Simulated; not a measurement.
# Energy of Hf (space group No. 141) less that of hcp Hf, by level of theory

The No. 141 phase is a hypothetical cell of the β-Sn type, not a known phase of hafnium. No measured value is used here.

```tsv
level (code)	value (meV/atom)
PBE	660
PBEsol	649
PBE-D3(BJ)	676
r²SCAN	718
```

Density-functional levels without +SOC have no spin–orbit coupling. Each level is taken at its own relaxed cell. The program's density-functional and Hartree–Fock values are scalar-relativistic unless marked +SOC, with PAW data made under PBE.

The program is an electronic-structure code.
